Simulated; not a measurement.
We consider hcp Hf, described by LDA (plane waves, PAW).

Numerical settings: plane-wave cutoff 500 eV, 18×12×1 k mesh (along the axes of the cell as run), Fermi–Dirac smearing 0.1 eV, scalar-relativistic PAW data made under PBE.

The (10-10) face has two possible terminations. The one taken here has the wide interlayer spacing directly below the outermost layer, not the usual, more stable cut with the narrow spacing there.

Estimate the surface energy of the (10-10) face and work function of the (10-10) face that the calculation returns.


- surface energy of the (10-10) face: 2.43 J/m²
- work function of the (10-10) face: 3.66 eV

The slab of 10 atoms is relaxed and unreconstructed.

Spin–orbit coupling is not included.

Computed values are for the static lattice.

It cost around 70 core-minutes (rough) of CPU time.
